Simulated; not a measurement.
# H4NOSi: rigid scan of one bond length, by script

How does the energy of H4NOSi change as one bond is stretched? The task is a rigid scan of one bond length, for H4NOSi. SMILES: [O]N[SiH3].

All numbers are computed with an electronic-structure code, driven from Python. Level of theory: CAM-B3LYP/def2-SVP.

## Step 1: The system

Bond lengths: O1–N2 1.353 Å, N2–Si3 1.789 Å, N2–H4 1.044 Å, Si3–H5 1.471 Å, Si3–H6 1.471 Å, Si3–H7 1.470 Å. Angles: O1–N2–Si3 106.8°, O1–N2–H4 106.7°, Si3–N2–H4 106.7°, N2–Si3–H5 109.6°, N2–Si3–H6 109.5°, N2–Si3–H7 109.4°, H5–Si3–H6 109.5°, H5–Si3–H7 109.4°, H6–Si3–H7 109.4°.

The script holds or builds the structure itself.

## Step 2: The code

scan_h4nosi.py reads:

```python
"""Stretching a bond of H4NOSi, the rest held rigid."""

import dft as az
import matplotlib.pyplot as plt
import numpy as np

geometry_ang = [
    ("O", (1.7378, -0.8121, -0.1687)),
    ("N", (1.0395, 0.3314, -0.3592)),
    ("Si", (-0.677, -0.0516, -0.0312)),
    ("H", (1.346, 0.9983, 0.3839)),
    ("H", (-0.8115, -0.5858, 1.3325)),
    ("H", (-1.1513, -1.0516, -0.9996)),
    ("H", (-1.4836, 1.1714, -0.1577)),
]
molecule = az.Crystal.molecule()
for symbol, xyz in geometry_ang:
    molecule = molecule.atom(symbol, xyz)

symbols = [site.symbol for site in molecule.cartesian_sites]
start = np.array([site.position_ang for site in molecule.cartesian_sites])
axis = (start[1] - start[2]) / np.linalg.norm(start[1] - start[2])
moving = [0, 1, 3]
lengths, energies = [1.574, 1.646, 1.717, 1.789, 1.861, 1.932, 2.004, 2.111], []
for length in lengths:
    xyz = start.copy()
    xyz[moving] += (length - np.linalg.norm(start[1] - start[2])) * axis
    point = az.Crystal.molecule()
    for symbol, place in zip(symbols, xyz):
        point = point.atom(symbol, place.tolist())
    base = point.calculation().basis(gaussian="def2-SVP").functional("cam_b3lyp").spin("collinear", total=1)
    data = base.run(threads=1).report
    energies.append(data["free_energy_ev"])
    print(f"r = {length:6.3f} A  E = {energies[-1]:.5f} eV  <S^2> = {abs(data['mean_field']['state']['spin_squared']):.3f}")

# quartic fit about the minimum
fit = np.polynomial.Polynomial.fit(lengths, np.array(energies) - min(energies), 4).convert()
roots = [r.real for r in fit.deriv().roots() if abs(r.imag) < 1e-9 and fit.deriv(2)(r.real) > 0]
r_e = min(roots, key=lambda r: abs(r - lengths[int(np.argmin(energies))]))
print(f"minimum of the fit at {r_e:.4f} A, force constant {fit.deriv(2)(r_e):.2f} eV/A^2")
plt.figure(figsize=(4.5, 3))
plt.plot(lengths, np.array(energies) - min(energies), "o-")
plt.xlabel("bond length (A)")
plt.ylabel("E - E(min) (eV)")
plt.tight_layout()
plt.savefig("scan.png", dpi=100)
```

## Step 3: Running it

Command:

```
$ python scan_h4nosi.py
```

Standard output:

```text
r =  1.574 A  E = -11469.85813 eV  <S^2> = 0.753
r =  1.646 A  E = -11470.33658 eV  <S^2> = 0.753
r =  1.717 A  E = -11470.58176 eV  <S^2> = 0.753
r =  1.789 A  E = -11470.66531 eV  <S^2> = 0.753
r =  1.861 A  E = -11470.63065 eV  <S^2> = 0.753
r =  1.932 A  E = -11470.51544 eV  <S^2> = 0.753
r =  2.004 A  E = -11470.34264 eV  <S^2> = 0.753
r =  2.111 A  E = -11470.02291 eV  <S^2> = 0.753
minimum of the fit at 1.7992 A, force constant 21.73 eV/A^2
```

It took 35 s on 1 thread of Arm Neoverse V1, shared host; peak memory 0.27 GiB.

## Step 4: What each run gave

From the records of these 8 runs:

| run | distance (Å) | energy from run 4 (eV) | <S²> | SCF cycles | CPU time (s) |
| --- | --- | --- | --- | --- | --- |
| 1 | 1.57 | 0.8072 | 0.75 | 29 | 4.1 |
| 2 | 1.65 | 0.3287 | 0.75 | 32 | 4.3 |
| 3 | 1.72 | 0.0836 | 0.75 | 29 | 4.1 |
| 4 | 1.79 | 0.0000 | 0.75 | 32 | 4.4 |
| 5 | 1.86 | 0.0347 | 0.75 | 30 | 4.1 |
| 6 | 1.93 | 0.1499 | 0.75 | 29 | 4 |
| 7 | 2.00 | 0.3227 | 0.75 | 30 | 4.2 |
| 8 | 2.11 | 0.6424 | 0.75 | 32 | 4.3 |

## Step 5: Results

```
                        quantity     value
bond length at the fit's minimum  1.7992 Å
                   runs compared         8
                 range of energy  0.807 eV
      lowest point, distance (Å)      1.79
```

**Reading.** The lowest point, at 1.79, lies inside the range. The ends stand 0.807 and 0.642 eV above it. The rest of the molecule is held rigid at a force-field or estimated start geometry, and the basis set is modest; single-reference methods fail as a bond breaks. The species is open-shell (spin multiplicity 2).
